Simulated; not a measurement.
Cubic Cu3N was calculated with dielectric-dependent PBEsol hybrid (plane waves, PAW).

Run with plane-wave cutoff 460 eV, 6×6×6 k mesh, Fermi–Dirac smearing 0.01 eV, no spin polarisation, exact-exchange fraction 0.070 as found, scalar-relativistic PAW data made under PBE.

Cell (measured lattice):

```cif
data_Cu3N
_chemical_formula_sum 'Cu3 N1'
_space_group_name_H-M_alt 'P 1'
_space_group_IT_number 1
_cell_length_a 3.80700
_cell_length_b 3.80700
_cell_length_c 3.80700
_cell_angle_alpha 90.000
_cell_angle_beta 90.000
_cell_angle_gamma 90.000
loop_
_space_group_symop_operation_xyz
  'x, y, z'
loop_
_atom_site_label
_atom_site_type_symbol
_atom_site_fract_x
_atom_site_fract_y
_atom_site_fract_z
_atom_site_occupancy
Cu1 Cu 0.50000 0.00000 0.00000 1
Cu2 Cu 0.00000 0.50000 0.00000 1
Cu3 Cu 0.00000 0.00000 0.50000 1
N1 N 0.00000 0.00000 0.00000 1
```

Problem. What does this level give for the band gap, smallest direct gap on the k points sampled and Γ–Γ gap?

Solution. 
* **band gap**: 0.47 eV (on the SCF k mesh) (indirect)
* **smallest direct gap on the k points sampled**: 1.08 eV
* **Γ–Γ gap**: 3.56 eV

Note: cell and atoms aren't relaxed at this level (pressure -3.8 GPa).

Computed values are for the static lattice.

Cost on a shared machine: roughly 3 core-minutes.
